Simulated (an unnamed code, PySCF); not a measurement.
Atom: Cs, net charge 0, doublet state.

Total electronic energies in hartree. Valence correlation only, unless marked. Open shells are spin-unrestricted. Spin-orbit coupling is left out. The frozen core is the preceding noble-gas configuration, with the filled d and f shells of earlier blocks. The outer core of K, Ca and their heavier congeners is not correlated, a term that matters for these elements. Past Kr the def2 sets carry scalar-relativistic core potentials. Basis-set limits of correlation are two-point, X^-3; Hartree-Fock from the larger set.

```
level                                 program  energy (Eh)
------------------------------------  -------  -----------
HF/def2-SVPD                          unnamed    -19.85520
RI-HF/def2-TZVPP                      unnamed    -19.85519
PBE/def2-TZVPD                        unnamed    -20.14719
BLYP/def2-TZVPD                       unnamed    -20.10831
BLYP/def2-TZVPD                         PySCF    -20.10832
revPBE/def2-TZVPD                     unnamed    -20.17266
r2SCAN/def2-TZVPD                     unnamed    -20.14857
PW6B95/def2-TZVPD                       PySCF    -20.12846
PBE-QIDH/def2-TZVPD                   unnamed    -20.03949
MP2/def2-TZVPP                        unnamed    -19.85520
MP2/def2-TZVPPD                       unnamed    -19.85521
MP2/CBS(def2-TZVPP,def2-QZVPP)        unnamed     -19.8552
RI-MP2/def2-TZVPP                     unnamed    -19.85519
RI-MP2/def2-TZVPPD                    unnamed    -19.85521
SCS-MP2/def2-SVPD                     unnamed    -19.85520
CCSD/def2-SVP                         unnamed    -19.85520
CCSD/def2-TZVPP                       unnamed    -19.85520
CCSD/def2-QZVPP                       unnamed    -19.85522
CCSD/CBS(def2-TZVPPD,def2-QZVPPD)     unnamed     -19.8552
CCSD(T)/def2-SVP                      unnamed    -19.85520
CCSD(T)/def2-SVPD                     unnamed    -19.85520
CCSD(T)/CBS(def2-TZVPP,def2-QZVPP)    unnamed     -19.8552
CCSD(T)/CBS(def2-TZVPPD,def2-QZVPPD)  unnamed     -19.8552
```

Totals of different functionals don't rank their quality; only differences between species are comparable.

The unnamed code is a first-principles code.
